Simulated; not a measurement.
System: NO, net charge 0, doublet state. SMILES: [N][O]
Geometry: optimised at B3LYP-D3(BJ)/def2-TZVP.

Wanted: vertical ionisation energy (to the singlet state of charge +1; each state is the SCF solution reached for its spin; for the singlet the Hartree-Fock reference is unstable and T1 is 0.022), in eV. Correlated levels leave the core frozen unless marked. UHF or UKS for open shells. Spin-orbit coupling is left out. Non-relativistic. CBS marks a two-point X^-3 extrapolation of the correlation energy; Hartree-Fock from the larger set.

```
level           program  vertical ionisation energy (eV)
--------------  -------  -------------------------------
PBE/def2-TZVPD  unnamed                             9.83
```

Task: Estimate the value at CCSD(T)/CBS(aug-cc-pVTZ,aug-cc-pVQZ) as computed with an electronic-structure code.

Result: 9.63 eV, so PBE/def2-TZVPD differs from it by 0.20 eV.
